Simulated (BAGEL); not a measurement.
# NO+ (nitrosonium) at HF/6-31G(d) (density fitting with qzvpp-jkfit, spherical functions)

What is the vertical singlet–triplet gap of NO+ (nitrosonium) at HF/6-31G* (density fitting with qzvpp-jkfit, spherical functions)? 

Program for the calculation: BAGEL 1.2.2.

## Step 1: Starting point

The species is NO+ (2 atoms), meant as a singlet with charge +1. As SMILES, `N#[O+]`. Geometry: the measured bond length.

Bond lengths: N1–O2 1.063 Å.

## Step 2: A single-point energy at HF/6-31G(d) (density fitting with qzvpp-jkfit, spherical functions)

File input.json:

```json
{ "bagel": [

{
  "title": "molecule",
  "basis": "6-31gs.json",
  "df_basis": "qzvpp-jkfit",
  "angstrom": true,
  "geometry": [
    { "atom": "N", "xyz": [       0.000000,       0.000000,       0.000000 ] },
    { "atom": "O", "xyz": [       0.000000,       0.000000,       1.063220 ] }
  ]
},

{
  "title": "hf",
  "charge": 1
},

{
  "title": "print",
  "file": "orbitals.molden",
  "orbitals": true
}

]}
```

The basis set 6-31G* is read from a file made from the Basis Set Exchange's data (not shown).

Command:

```bash
$ BAGEL_NUM_THREADS=1 BAGEL input.json > input.out
```

The log of the run:

```text
* using 1 threads per process

  ===============================================================
  ===============================================================

  *** Geometry ***

  { "atom" : "N", "xyz" : [      0.000000,      0.000000,      0.000000 ] },
  { "atom" : "O", "xyz" : [      0.000000,      0.000000,      2.009195 ] },

  Number of auxiliary basis functions:      154

  Since a DF basis is specified, we compute 2- and 3-index integrals:
    o Being stored without compression. Storage requirement is 0.001 GB

  Number of basis functions:       28
  Number of electrons      :       15

    * METHOD: MOLECULE                             0.02

  *** RHF ***

  === Nuclear Repulsion ===
    27.8718645224

      * DIIS with orbital gradients will be used.

  === RHF iteration (6-31gs.json) ===
      0       -128.86610097          0.02903369           0.00
      1       -128.88924495          0.02049200           0.00
      2       -128.90568024          0.00504083           0.00
      3       -128.90686446          0.00057195           0.00
      4       -128.90689133          0.00004025           0.00
      5       -128.90689145          0.00000986           0.00
      6       -128.90689146          0.00000187           0.00
      7       -128.90689146          0.00000030           0.00
      8       -128.90689146          0.00000010           0.00
      9       -128.90689146          0.00000002           0.00
     10       -128.90689146          0.00000000           0.00
    * SCF iteration converged.

    * Permanent dipole moment:
           (   -0.000000,     0.000000,     0.279702) a.u.

    * METHOD: HF                                   0.03

    * METHOD: PRINT                                0.00

  ===============================================================
```

Wall time 0.2 s (1 thread of Arm Neoverse V2, shared host).

## Step 3: The triplet at the same level

File calc.json:

```json
{ "bagel" : [

{
  "title" : "molecule",
  "basis" : "6-31gs.json",
  "df_basis" : "qzvpp-jkfit",
  "angstrom" : "true",
  "geometry" : [
    { "atom" : "N", "xyz" : [    0.000000,    0.000000,    0.000000 ] },
    { "atom" : "O", "xyz" : [    0.000000,    0.000000,    1.063220 ] }
  ]
},
{ "title" : "uhf", "charge" : 1, "nopen" : 2 },
{ "title" : "print", "file" : "orbitals.molden", "orbitals" : "true" }

]}
```

The basis set 6-31G* is read from a file made from the Basis Set Exchange's data (not shown).

Command:

```bash
$ BAGEL_NUM_THREADS=1 BAGEL calc.json > calc.out
```

The log of the run:

```text
* using 1 threads per process

  ===============================================================
  ===============================================================

  *** Geometry ***

  { "atom" : "N", "xyz" : [      0.000000,      0.000000,      0.000000 ] },
  { "atom" : "O", "xyz" : [      0.000000,      0.000000,      2.009195 ] },

  Number of auxiliary basis functions:      154

  Since a DF basis is specified, we compute 2- and 3-index integrals:
    o Being stored without compression. Storage requirement is 0.001 GB

  Number of basis functions:       28
  Number of electrons      :       15

    * METHOD: MOLECULE                             0.02

  *** Open-shell HF ***

  === Nuclear Repulsion ===
    27.8718645224

      * DIIS with orbital gradients will be used.

  === UHF iteration (6-31gs.json) ===
      0       -128.56898813          0.05306947           0.00
      1       -128.61904240          0.03377020           0.00
      2       -128.62935878          0.03447702           0.00
      3       -128.64448824          0.00732555           0.00
      4       -128.64977721          0.00562507           0.00
      5       -128.65713199          0.00373620           0.00
      6       -128.65799014          0.00206663           0.00
      7       -128.66010661          0.00144297           0.00
      8       -128.66107330          0.00082964           0.00
      9       -128.66292886          0.00051139           0.00
     10       -128.66316417          0.00023831           0.00
     11       -128.66315173          0.00006224           0.00
     12       -128.66315959          0.00004365           0.00
     13       -128.66316699          0.00001359           0.00
     14       -128.66316747          0.00000338           0.00
     15       -128.66316751          0.00000054           0.00
     16       -128.66316752          0.00000041           0.00
     17       -128.66316752          0.00000026           0.00
     18       -128.66316752          0.00000008           0.00
     19       -128.66316752          0.00000002           0.00
     20       -128.66316752          0.00000001           0.00
    * SCF iteration converged.

    * S^2 (UHF) is 2.2237

    * Permanent dipole moment:
           (   -0.000000,     0.000000,     0.890469) a.u.

    * METHOD: UHF                                  0.06

    * METHOD: PRINT                                0.00

  ===============================================================
```

It took 0.24 s on 1 thread of Arm Neoverse V2, shared host.

## Step 4: Outcome

At HF/6-31G* (density fitting with qzvpp-jkfit, spherical functions):

| quantity | value |
| --- | --- |
| singlet: total energy | -128.90689 Eh |
| singlet: HOMO energy | -31.09 eV |
| singlet: LUMO energy | -7.71 eV |
| singlet: HOMO–LUMO gap | 23.38 eV |
| triplet: total energy | -128.66317 Eh |
| triplet: ⟨S²⟩ | 2.224 |
| vertical energy of the triplet above the singlet | 6.632 eV |

At this shape the triplet lies 6.63 eV (640 kJ/mol) above the singlet. ⟨S²⟩ (triplet) is 2.22 where a pure triplet has 2.00: the reference is spin-contaminated.
